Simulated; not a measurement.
For cubic perovskite CsSnBr3, PBEsol+SOC (PAW) gives:

| Property | Value |
|---|---|
| equilibrium lattice constant a | 5.760 Å |
| bulk modulus B0 | 22.0 GPa |
| band gap | 0.15 eV |

Question: What does PBE0 (PAW) give for the same quantities?

Answer: 
- lattice constant a: 5.873 Å (grows by 2.0 %)
- bulk modulus: 20.8 GPa (drops by 5.5 %)
- band gap: 1.63 eV (rises by 1.48 eV)

Changes are worked out from the printed values.

Unless a cell is named, each level is at its own relaxed cell (PBEsol+SOC 38.23, PBE0 40.51 Å³/atom).

Levels without +SOC have no spin–orbit coupling; where heavier elements are present it shifts gaps, mostly down, and can invert bands. Density-functional gaps are differences of (generalised) Kohn–Sham levels.

Caveats: the relaxation could not lower the start's symmetry, so the cell can be a saddle point above a distorted one (PBEsol+SOC, PBE0). The program's density-functional and Hartree–Fock values are scalar-relativistic unless marked +SOC, with PAW data made under PBE.
